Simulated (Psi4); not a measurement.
# BHLYP/DZP (density fitting, Cartesian functions) run of BH5S (B(H2S)H3)

What is the vertical electron affinity of BH5S (B(H2S)H3) at BHLYP/DZP (density fitting, Cartesian functions)? 

The calculation is run with Psi4 1.11.

5 further runs of the same task are left out: 3 that didn't finish, 2 set aside as unsound or not needed.

## (1) The system as given

The species is BH5S (7 atoms), meant as a singlet with charge 0. SMILES: `[H]B([H])([H])<-S`. Geometry: relaxed at GFN2-xTB.

Bond lengths: B1–S2 2.040 Å, S2–H3 1.336 Å, S2–H4 1.337 Å, B1–H5 1.181 Å, B1–H6 1.184 Å, B1–H7 1.181 Å. Angles: B1–S2–H3 98.0°, B1–S2–H4 98.0°, S2–B1–H5 102.5°, S2–B1–H6 103.4°, S2–B1–H7 102.5°, H3–S2–H4 92.0°, H5–B1–H6 115.4°, H5–B1–H7 114.9°, H6–B1–H7 115.4°.

## (2) The charge distribution at BHLYP/DZP (density fitting, Cartesian functions)

Contents of job.json:

```json
{
 "schema_name": "qcschema_input",
 "schema_version": 1,
 "molecule": {
  "schema_name": "qcschema_molecule",
  "schema_version": 2,
  "symbols": ["B", "S", "H", "H", "H", "H", "H"],
  "geometry": [0.24118575, -0.4105241, -1.54407632, 0.25331779, -0.43711255, 2.31005791, 0.95667385, 1.96060975, 2.67400026, -2.18155653, 0.12791556, 2.67367901, 2.41920849, -0.41003277, -2.03262721, -0.85604593, 1.47317379, -2.04423013, -0.8328023, -2.30404858, -2.03680351],
  "molecular_charge": 0,
  "molecular_multiplicity": 1
 },
 "driver": "energy",
 "model": {
  "method": "bhhlyp",
  "basis": "DZP"
 },
 "keywords": {
  "scf_properties": ["MULLIKEN_CHARGES", "MAYER_INDICES", "LOWDIN_CHARGES"]
 }
}
```

On the command line:

```
psi4 --qcschema job.json -n 1 --memory 1600MB
```

stdout:

```text
[...]
  Running in c1 symmetry.
[...]
  Nuclear repulsion =   54.189536810865818
[...]
  Multiplicity = 1
[...]
  Nalpha       = 13
  Nbeta        = 13
[...]
    Number of basis functions: 65
[...]
   @DF-RKS iter   1:  -425.86132131272996   -3.46045e-01   6.09622e-03 ADIIS/DIIS
[...]
   @DF-RKS iter   7:  -425.97311635931680   -7.15075e-08   6.20304e-07 DIIS
[...]
    Orbital Energies [Eh]
    ---------------------
    Doubly Occupied:
       1A    -90.140818     2A     -8.407793     3A     -7.033274
       4A     -6.263743     5A     -6.261685     6A     -6.257875
       7A     -0.914576     8A     -0.585402     9A     -0.562728
      10A     -0.479068    11A     -0.382045    12A     -0.360972
      13A     -0.352213
[...]
  @DF-RKS Final Energy:  -425.97311635931680
   => Energetics <=
    Nuclear Repulsion Energy =             54.1895368108658175
    One-Electron Energy =                -692.6983673784766324
    Two-Electron Energy =                 228.7864563227808219
    DFT Exchange-Correlation Energy =     -16.2507421144867941
    Empirical Dispersion Energy =           0.0000000000000000
    VV10 Nonlocal Energy =                  0.0000000000000000
    Total Energy =                       -425.9731163593168048
[...]
 Multipole Moments:
 ------------------------------------------------------------------------------------
     Multipole            Electronic (a.u.)      Nuclear  (a.u.)        Total (a.u.)
 ------------------------------------------------------------------------------------
 L = 1.  Multiply by 2.5417464519 to convert [e a0] to [Debye]
 Dipole X            :          0.5073657           -0.7884651           -0.2810994
 Dipole Y            :         -0.8737446            1.3525114            0.4787668
 Dipole Z            :          3.3986350           -1.8924657            1.5061692
 Magnitude           :                                                    1.6052353
[...]
  Mulliken Charges: (a.u.)
   Center  Symbol    Alpha    Beta     Spin     Total
       1     B     2.74888  2.74888  0.00000 -0.49776
       2     S     7.94938  7.94938  0.00000  0.10125
       3     H     0.44063  0.44063  0.00000  0.11875
       4     H     0.44065  0.44065  0.00000  0.11870
       5     H     0.47250  0.47250  0.00000  0.05501
       6     H     0.47552  0.47552  0.00000  0.04896
       7     H     0.47245  0.47245  0.00000  0.05511
   Total alpha = 13.00000, Total beta = 13.00000, Total charge = -0.00000
  Lowdin Charges: (a.u.)
[...]
```

The result, in JSON:

```text
{
 "driver": "energy",
 "model": {
  "method": "bhhlyp",
  "basis": "DZP"
 },
 "success": true,
 "return_result": -425.9731163593168,
 "properties": {
  "calcinfo_nbasis": 65,
  "calcinfo_nmo": 65,
  "calcinfo_nalpha": 13,
  "calcinfo_nbeta": 13,
  "calcinfo_natom": 7,
  "nuclear_repulsion_energy": 54.18953681086582,
  "return_energy": -425.9731163593168,
  "scf_one_electron_energy": -692.6983673784766,
  "scf_two_electron_energy": 228.78645632278082,
  "scf_xc_energy": -16.250742114486794,
  "scf_dipole_moment": [-0.28109940501151665, 0.4787668210437771, 1.506169238499743],
  "scf_total_energy": -425.9731163593168,
  "scf_iterations": 7
 }
}
```

Run time: 4.8 s. Hardware: 1 thread of Intel Xeon 6975P-C (Granite Rapids), shared host; peak memory 0.45 GiB.

Atomic charges (e):

| atom | Löwdin | Mulliken |
| --- | --- | --- |
| B1 | -0.539 | -0.498 |
| S2 | +0.409 | +0.101 |
| H3 | +0.057 | +0.119 |
| H4 | +0.057 | +0.119 |
| H5 | +0.010 | +0.055 |
| H6 | -0.001 | +0.049 |
| H7 | +0.007 | +0.055 |

## (3) The doublet anion

Contents of calc.inp:

```
memory 1600 mb

molecule geom {
  -1 2
  B      0.127630    -0.217240    -0.817090
  S      0.134050    -0.231310     1.222430
  H      0.506250     1.037510     1.415020
  H     -1.154430     0.067690     1.414850
  H      1.280190    -0.216980    -1.075620
  H     -0.453000     0.779570    -1.081760
  H     -0.440700    -1.219250    -1.077830
}

set {
  basis DZP
  reference uks
}

E, wfn = energy('bhhlyp', return_wfn=True)
oeprop(wfn, 'MULLIKEN_CHARGES', 'MAYER_INDICES', 'LOWDIN_CHARGES', title='BHHLYP')
print_variables()
```

On the command line:

```
psi4 -n 1 calc.inp calc.out
```

calc.out, cut to the lines that bear on the results:

```text
[...]
  Running in c1 symmetry.
[...]
  Nuclear repulsion =   54.189536805307483
[...]
  Multiplicity = 2
[...]
  Nalpha       = 14
  Nbeta        = 13
[...]
    Number of basis functions: 65
[...]
   @DF-UKS iter   1:  -425.56331863291791   -4.80428e-02   9.14472e-03 DIIS/ADIIS
[...]
   @DF-UKS iter  15:  -425.86272832452482   -7.06002e-08   9.53712e-07 DIIS
[...]
   @S^2 Observed:                7.542295744E-01
[...]
  @DF-UKS Final Energy:  -425.86272832452482
   => Energetics <=
    Nuclear Repulsion Energy =             54.1895368053074833
    One-Electron Energy =                -698.8887662363763411
    Two-Electron Energy =                 235.2157297381550052
    DFT Exchange-Correlation Energy =     -16.3792286316109816
    Empirical Dispersion Energy =           0.0000000000000000
    VV10 Nonlocal Energy =                  0.0000000000000000
    Total Energy =                       -425.8627283245248236
[...]
 Multipole Moments:
 ------------------------------------------------------------------------------------
     Multipole            Electronic (a.u.)      Nuclear  (a.u.)        Total (a.u.)
 ------------------------------------------------------------------------------------
 L = 1.  Multiply by 2.5417464519 to convert [e a0] to [Debye]
 Dipole X            :          0.8822077           -0.7884651            0.0937425
 Dipole Y            :         -1.5215019            1.3525114           -0.1689905
 Dipole Z            :          3.4424345           -1.8924657            1.5499688
 Magnitude           :                                                    1.5619695
[...]
  Mulliken Charges: (a.u.)
   Center  Symbol    Alpha    Beta     Spin     Total
       1     B     3.11271  2.76178  0.35094 -0.87449
       2     S     7.86835  7.94626 -0.07792  0.18539
       3     H     0.78393  0.41328  0.37066 -0.19721
       4     H     0.78093  0.41408  0.36686 -0.19501
       5     H     0.48558  0.48966 -0.00408  0.02477
       6     H     0.48299  0.48536 -0.00237  0.03165
       7     H     0.48550  0.48959 -0.00409  0.02490
   Total alpha = 14.00000, Total beta = 13.00000, Total charge = -1.00000
  Lowdin Charges: (a.u.)
[...]
```

Run time: 8.4 s. Hardware: 1 thread of Intel Xeon 6975P-C (Granite Rapids), shared host; peak memory 0.45 GiB.

Atomic charges (e):

| atom | Löwdin | Mulliken |
| --- | --- | --- |
| B1 | -0.840 | -0.874 |
| S2 | +0.146 | +0.185 |
| H3 | -0.137 | -0.197 |
| H4 | -0.134 | -0.195 |
| H5 | -0.009 | +0.025 |
| H6 | -0.014 | +0.032 |
| H7 | -0.012 | +0.025 |

## (4) Outcome

Level: BHLYP/DZP (density fitting, Cartesian functions).

| quantity | value |
| --- | --- |
| singlet BH5S: total energy | -425.97312 Eh |
| singlet BH5S: dipole moment | 4.08 D |
| singlet BH5S: HOMO energy | -9.58 eV |
| singlet BH5S: LUMO energy | 1.07 eV |
| singlet BH5S: HOMO–LUMO gap | 10.65 eV |
| doublet anion: total energy | -425.86273 Eh |
| doublet anion: HOMO energy (highest over α and β) | 4.26 eV |
| doublet anion: LUMO energy (lowest over α and β) | 7.15 eV |
| doublet anion: ⟨S²⟩ | 0.754 |
| vertical electron affinity (to the doublet anion) | -3.004 eV |

**Reading.** The anion lies 3.00 eV (69 kcal/mol) above the neutral: the electron isn't bound at this level, and such a value depends on the basis. Without diffuse functions anions come out too high. Mulliken charges (doublet anion) run from -0.87 on B1 to +0.19 on S2. The HOMO (doublet anion) lies at positive energy, 4.26 eV; only total energies tell whether the electron is bound.
